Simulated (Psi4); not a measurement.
# C2H5NO (Acetaldoxime), step by step

We compute a geometry optimisation (B97-3c/def2-mTZVP), then the harmonic vibrations, then a single-point energy (CCSD(T)/cc-pVDZ) of C2H5NO (Acetaldoxime). 

The results are computed with Psi4 1.11.

## Step 1: Starting point

C2H5NO: 9 atoms, total charge 0, spin state singlet. SMILES: `C/C=N/O`. All atoms were displaced at random from a relaxed shape. The run starts from this shape.

Bond lengths: C1–C2 1.559 Å, C2–N3 1.276 Å, N3–O4 1.359 Å, C1–H5 1.025 Å, C1–H6 1.025 Å, C1–H7 1.207 Å, C2–H8 1.009 Å, O4–H9 1.034 Å. Some angles: C1–C2–N3 115.6°, C2–N3–O4 110.0°, C1–C2–H8 124.4°, N3–C2–H8 117.9°, C2–C1–H5 110.6°, C2–C1–H6 114.7°, C2–C1–H7 101.7°, N3–O4–H9 98.2°, H5–C1–H6 120.3°, H5–C1–H7 101.4°.

## Step 2: A structure relaxation at B97-3c/def2-mTZVP (density fitting) (run 1)

input.dat reads:

```
memory 1600 MB

molecule {
  0 1
  C     -0.955098     0.579832     0.779141
  C     -0.160430    -0.191949    -0.318103
  N      1.110274    -0.167981    -0.199118
  O      1.678120    -1.000101    -1.111660
  H     -1.628595    -0.039800     1.240609
  H     -0.395670     1.237462     1.330667
  H     -1.684807     1.271038     0.110872
  H     -0.564273    -0.877270    -0.938670
  H      2.666935    -0.748785    -0.946403
  units angstrom
}

set geom_maxiter 60

energy_value = optimize('b97-3c')
print_variables()
```

The run is started by

```
$ psi4 input.dat output.dat -n 1
```

output.dat:

```text
[...]
  Running in c1 symmetry.
[...]
  Nuclear repulsion =  117.856315446039432
[...]
  Multiplicity = 1
[...]
  Nalpha       = 16
  Nbeta        = 16
[...]
    Number of basis functions: 96
[...]
   @DF-RKS iter   1:  -208.57336506185726   -1.21882e-01   9.85262e-03 ADIIS/DIIS
[...]
   @DF-RKS iter   7:  -209.04147719731424   -3.86535e-12   4.44990e-09 DIIS
[...]
    Orbital Energies [Eh]
    ---------------------
    Doubly Occupied:
       1A    -18.782516     2A    -14.033142     3A     -9.924783
       4A     -9.897775     5A     -0.996348     6A     -0.797828
       7A     -0.665859     8A     -0.515150     9A     -0.487403
      10A     -0.408528    11A     -0.390994    12A     -0.365792
      13A     -0.345475    14A     -0.343800    15A     -0.237559
      16A     -0.218656
[...]
  @DF-RKS Final Energy:  -209.04147719731424
   => Energetics <=
    Nuclear Repulsion Energy =            117.3636673984079692
    One-Electron Energy =                -516.0515008065715392
    Two-Electron Energy =                 217.6666490037480628
    DFT Exchange-Correlation Energy =     -27.9870405272283236
    Empirical Dispersion Energy =          -0.0332522656704311
    VV10 Nonlocal Energy =                  0.0000000000000000
    Total Energy =                       -209.0414771973142365
[...]
 Multipole Moments:
 ------------------------------------------------------------------------------------
     Multipole            Electronic (a.u.)      Nuclear  (a.u.)        Total (a.u.)
 ------------------------------------------------------------------------------------
 L = 1.  Multiply by 2.5417464519 to convert [e a0] to [Debye]
 Dipole X            :          3.4824493           -3.7431755           -0.2607262
 Dipole Y            :         -1.5447817            1.6291649            0.0843832
 Dipole Z            :         -1.7998718            1.9003200            0.1004482
 Magnitude           :                                                    0.2918707
[...]
  -Total Gradient:
     Atom            X                  Y                   Z
    ------   -----------------  -----------------  -----------------
       1       -0.000007509320     0.000002059820    -0.000052879586
       2       -0.000004280950     0.000019128835     0.000021433661
       3        0.000052396438    -0.000080373297    -0.000039993920
       4       -0.000037998381     0.000078711640     0.000051182402
       5       -0.000000911839    -0.000001881464     0.000010416897
       6        0.000000871208     0.000004585144     0.000014137629
       7       -0.000009805534     0.000005517697     0.000007021271
       8       -0.000009395502    -0.000012633833     0.000005392559
       9       -0.000009408228     0.000004053718     0.000005346103
[...]
    Final optimized geometry and variables:
    Molecular point group: c1
    Full point group: C1
    Geometry (in Angstrom), charge = 0, multiplicity = 1:
    C           -1.469523542116     0.796944336192     0.919824284548
    C           -0.626257300115    -0.010399075872     0.005299972065
    N            0.642261909903     0.074759210594     0.065988439361
    O            1.261922140715    -0.765306972333    -0.879855840686
    H           -2.103661939652     0.153946318589     1.531795986753
    H           -0.852639161510     1.404802619250     1.575115528377
    H           -2.135075608402     1.452544170968     0.356544704400
    H           -1.101877133777    -0.674522292833    -0.716214043024
    H            2.195925223513    -0.594784120076    -0.715454014219
  Variable Map:
[...]
```

Standard output:

```text
Optimizer: Optimization complete!
```

It took 87 s on 1 thread of AMD EPYC 7R32 (Zen 2), shared host; peak memory 0.74 GiB.

Steps, from the record of the run:

```tsv
step	energy from the first frame kept (eV)	largest force (eV/Å)
0	0.0000	6.7371
1	-0.7545	2.4668
2	-0.8538	0.6043
3	-0.8741	0.1875
4	-0.8695	0.1740
5	-0.8764	0.0699
6	-0.8766	0.0207
7	-0.8767	0.0119
8	-0.8767	0.0053
```

After the run. Bond lengths: C1–C2 1.483 Å, C2–N3 1.273 Å, N3–O4 1.409 Å, C1–H5 1.091 Å, C1–H6 1.086 Å, C1–H7 1.091 Å, C2–H8 1.090 Å, O4–H9 0.964 Å. Some angles: C1–C2–N3 120.1°, C2–N3–O4 111.5°, C1–C2–H8 119.5°, N3–C2–H8 120.5°, C2–C1–H5 110.8°, C2–C1–H6 110.7°, C2–C1–H7 110.8°, N3–O4–H9 101.9°, H5–C1–H6 108.8°, H5–C1–H7 106.8°.

## Step 3: Vibrational wavenumbers at B97-3c/def2-mTZVP (density fitting) (run 2)

c2h5no.inp reads:

```
memory 1600 MB

molecule {
  0 1
  C
  C 1 1.482988
  N 2 1.272822 1 120.05808
  O 3 1.408655 2 111.49952 1 -179.96931
  H 1 1.090912 2 110.83015 3 -120.7743
  H 1 1.086022 5 108.75999 2 -121.93911
  H 1 1.090897 6 108.76771 5 115.97806
  H 2 1.089888 3 120.4809 4 0.02907
  H 4 0.963571 3 101.90546 2 -179.98281
}

set {
  t 400.0
  rotational_symmetry_number 1
}

e_tot, wfn = freq('b97-3c', return_wfn=True)
print_variables()
```

The run is started by

```
$ psi4 -i c2h5no.inp -o c2h5no.out -n 1
```

c2h5no.out, cut to the lines that bear on the results:

```text
[...]
  Running in c1 symmetry.
[...]
  Nuclear repulsion =  117.363694294539812
[...]
  Multiplicity = 1
[...]
  Nalpha       = 16
  Nbeta        = 16
[...]
    Number of basis functions: 96
[...]
   @DF-RKS iter   1:  -208.60690379088396   -1.47624e-01   9.94608e-03 ADIIS/DIIS
[...]
   @DF-RKS iter  12:  -209.04147561400495   -6.08225e-12   5.87742e-09 DIIS
[...]
  @DF-RKS Final Energy:  -209.04147561400495
   => Energetics <=
    Nuclear Repulsion Energy =            117.3666502148833501
    One-Electron Energy =                -516.0565870226482730
    Two-Electron Energy =                 217.6687782098881314
    DFT Exchange-Correlation Energy =     -27.9870645084142673
    Empirical Dispersion Energy =          -0.0332525077138712
    VV10 Nonlocal Energy =                  0.0000000000000000
    Total Energy =                       -209.0414756140049519
[...]
 Multipole Moments:
 ------------------------------------------------------------------------------------
     Multipole            Electronic (a.u.)      Nuclear  (a.u.)        Total (a.u.)
 ------------------------------------------------------------------------------------
[...]
  -Total Gradient:
     Atom            X                  Y                   Z
    ------   -----------------  -----------------  -----------------
       1       -0.000037027492    -0.000067197927    -0.000005172469
       2        0.000000101007    -0.000391757833    -0.000407850164
       3        0.000033707237    -0.000102646742     0.000228266633
       4       -0.000024617389    -0.000371582537     0.000200892543
       5        0.000011181041    -0.000001046699    -0.000002987832
       6        0.000006050667    -0.000005540927    -0.000029066371
       7       -0.000002374424     0.000004710318    -0.000009934298
       8        0.000012790290     0.000416328971     0.000428421606
       9        0.000000313934     0.000523690836    -0.000441440356
[...]
  ==> Harmonic Vibrational Analysis <==
[...]
  Freq [cm^-1]                 200.4397            278.2408            324.2972
[...]
  Freq [cm^-1]                 418.2162            560.3999            891.6539
[...]
  Freq [cm^-1]                1144.3599           1281.2032           1401.1207
[...]
  Freq [cm^-1]                1439.6494           1480.3488           1487.7470
[...]
  Freq [cm^-1]                1690.4620           2993.0747           3034.6097
[...]
```

Standard output:

```text
Warning: used thermodynamics relations inappropriate for low-frequency modes: ['200.4397' '278.2408' '324.2972' '418.2162' '560.3999']
```

It took 7.8 min on 1 thread of AMD EPYC 7R32 (Zen 2), shared host; peak memory 0.76 GiB.

## Step 4: A single-point energy at CCSD(T)/cc-pVDZ (run 3)

job.in reads:

```
memory 1600 MB

molecule {
  0 1
  C     -1.005691     0.579370     0.678732
  C     -0.162425    -0.227973    -0.235792
  N      1.106094    -0.142815    -0.175104
  O      1.725754    -0.982881    -1.120948
  H     -1.639830    -0.063628     1.290704
  H     -0.388807     1.187229     1.334023
  H     -1.671243     1.234970     0.115452
  H     -0.638045    -0.892096    -0.957306
  H      2.659758    -0.812358    -0.956546
  units angstrom
}

set {
  scf_type pk
  freeze_core true
}

e, wfn = energy("ccsd(t)/cc-pVDZ", return_wfn=True)
```

The run is started by

```
$ psi4 -i job.in -o job.out -n 1
```

job.out:

```text
[...]
  Running in c1 symmetry.
[...]
  Nuclear repulsion =  117.363680479862126
[...]
  Multiplicity = 1
[...]
  Nalpha       = 16
  Nbeta        = 16
[...]
    Number of basis functions: 81
[...]
   @RHF iter   1:  -207.81627066921919   -8.19735e-01   4.66836e-03 DIIS/ADIIS
[...]
   @RHF iter  13:  -207.90488810424412   -2.24532e-12   3.69855e-09 DIIS
[...]
    Orbital Energies [Eh]
    ---------------------
    Doubly Occupied:
       1A    -20.587033     2A    -15.618436     3A    -11.278134
       4A    -11.239042     5A     -1.412266     6A     -1.161647
       7A     -0.983892     8A     -0.774877     9A     -0.707262
      10A     -0.646606    11A     -0.599587    12A     -0.562633
      13A     -0.559826    14A     -0.542795    15A     -0.435354
      16A     -0.382752
[...]
  @RHF Final Energy:  -207.90488810424412
   => Energetics <=
    Nuclear Repulsion Energy =            117.3636804798621256
    One-Electron Energy =                -515.5528503504027640
    Two-Electron Energy =                 190.2842817662965160
    Total Energy =                       -207.9048881042441224
[...]
 Multipole Moments:
 ------------------------------------------------------------------------------------
     Multipole            Electronic (a.u.)      Nuclear  (a.u.)        Total (a.u.)
 ------------------------------------------------------------------------------------
 L = 1.  Multiply by 2.5417464519 to convert [e a0] to [Debye]
 Dipole X            :          3.3817306           -3.7431749           -0.3614443
 Dipole Y            :         -1.4987236            1.6291657            0.1304421
 Dipole Z            :         -1.7461610            1.9003200            0.1541590
 Magnitude           :                                                    0.4140315
[...]
      * MP2 total energy                      = -208.534932067854214
[...]
      * CCSD total energy                     = -208.571408684632019
[...]
      * CCSD(T) total energy                  = -208.592701660582520
[...]
```

Run time: 39 s. Hardware: 1 thread of AMD EPYC 7R32 (Zen 2), shared host; peak memory 0.46 GiB.

## Step 5: What came out

| quantity | value |
| --- | --- |
| run 1, B97-3c/def2-mTZVP: total energy at the end | -209.04148 Eh |
| run 1, B97-3c/def2-mTZVP: dipole moment | 0.74 D |
| run 1, B97-3c/def2-mTZVP: HOMO energy | -5.95 eV |
| run 1, B97-3c/def2-mTZVP: LUMO energy | -0.88 eV |
| run 1, B97-3c/def2-mTZVP: HOMO–LUMO gap | 5.07 eV |
| run 2, B97-3c/def2-mTZVP: lowest harmonic wavenumber | 200 cm⁻¹ |
| run 2, B97-3c/def2-mTZVP: highest harmonic wavenumber | 3761 cm⁻¹ |
| run 2, B97-3c/def2-mTZVP: zero-point energy | 188.3 kJ/mol |
| run 2, B97-3c/def2-mTZVP: ideal-gas entropy at 400 K (symmetry number 1 as used) | 74.6 cal/(mol K) |
| run 3, CCSD(T)/cc-pVDZ: total energy | -208.59270 Eh |
| run 3, CCSD(T)/cc-pVDZ: HOMO energy (Hartree–Fock orbitals) | -10.42 eV |
| run 3, CCSD(T)/cc-pVDZ: LUMO energy (Hartree–Fock orbitals) | 4.69 eV |
| run 3, CCSD(T)/cc-pVDZ: HOMO–LUMO gap (Hartree–Fock orbitals) | 15.11 eV |
| run 3, CCSD(T)/cc-pVDZ: correlation energy (4 core orbitals frozen) | -687.8 mEh |
| run 3, CCSD(T)/cc-pVDZ: (T) correction | -21.29 mEh |
| run 3, CCSD(T)/cc-pVDZ: T1 diagnostic | 0.014 |

The optimisation (run 1, B97-3c/def2-mTZVP) took 9 steps and changed the energy by -0.877 eV. All 21 modes (run 2, B97-3c/def2-mTZVP) are real, so the shape is a minimum at this level. The triples (run 3, CCSD(T)/cc-pVDZ) make up 3.1 % of the correlation energy.
